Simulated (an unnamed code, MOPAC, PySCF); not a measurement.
Complex: NH3 (SMILES N) (first 4 atoms) with C2H4 (SMILES C=C); geometry from B3LYP-D3(BJ)/def2-TZVP, rigid monomers moved along the line of their centres of mass till N1···H10 is 2.26 Å.
(charge 0, multiplicity 1):
```xyz
10

N      0.1230    -0.0871    -0.1661
H      0.3289     0.7078    -0.7604
H      0.7236    -0.8490    -0.4598
H     -0.8335    -0.3655    -0.3544
C     -0.4258    -0.3196     3.8903
C      0.3684     0.4138     3.1228
H     -1.1167    -1.0389     3.4656
H     -0.4215    -0.2350     4.9708
H      1.0567     1.1309     3.5567
H      0.3615     0.3255     2.0416
```

Interaction energies are E(AB) − E(A) − E(B) at the monomers' geometry in the complex; basis-set methods are counterpoise corrected. Rows marked so take none.

Cores are frozen in the correlated methods. CBS(a, b) extrapolates the correlation energy as X⁻³ and adds the Hartree–Fock energy of set b. Rows in 3-21G, 6-311+G**, 6-31G*, STO-3G carry no dispersion term and start afresh at each structure (6-31G* with six Cartesian d functions). MP2/6-31G* freezes PySCF's default core. The state that AM1, PM6, PM7 reach isn't checked; PM7 holds dispersion and hydrogen-bond terms.

The values were computed with the unnamed code; MOPAC for AM1, PM6, PM7 (differences of heats of formation); PySCF for 3-21G rows, 6-311+G** rows, 6-31G* rows, STO-3G rows, the dispersion terms. Each number belongs to the level named beside it.

Other levels give for the interaction energy: PBE/def2-TZVPPD -2.2; B3LYP/def2-TZVPPD 0.8; B3LYP-D3(BJ)/def2-TZVPPD -3.2; wB97M-V/def2-TZVPPD -2.4; MP2/CBS(aug-cc-pVDZ, aug-cc-pVTZ) + ΔCCSD(T)/aug-cc-pVDZ -2.6 kJ/mol.

Task: What do these common cheap choices give for the same quantity: AM1, PM6, PM7, HF/STO-3G (no counterpoise), HF/3-21G (no counterpoise), HF/6-31G*, B3LYP/6-311+G** (no counterpoise), MP2/6-31G*?

Result: AM1 4.3; PM6 -1.9; PM7 -4.3; HF/STO-3G (no counterpoise) -4.7; HF/3-21G (no counterpoise) -13.1; HF/6-31G* 1.8; B3LYP/6-311+G** (no counterpoise) -2.7; MP2/6-31G* -0.9 kJ/mol. They span -13.1 to 4.3 kJ/mol.
